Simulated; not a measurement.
**C axis length of C (model structure, started from the A7 type, R-3m, No. 166, 2 atoms in the cell) at several levels of theory**

At every level the buckled A7 layers relaxed to flat honeycomb sheets, so this is rhombohedral (ABC-stacked) graphite. The c axis is that of the hexagonal cell and spans three layer spacings. No measured value is used here.

```
level (code)         value (Å)
-------------------  ---------
PBE            13.065
PBEsol         10.963
PBE-D3(BJ)     10.126
r²SCAN              …
```

**Question.** Fill in the missing entries.

**Answer.** 
- r²SCAN, value (Å): 10.604

The program's density-functional and Hartree–Fock values are scalar-relativistic unless marked +SOC, with PAW data made under PBE.

The starting structure was made by putting carbon into the A7 prototype, and the relaxation kept its symmetry.
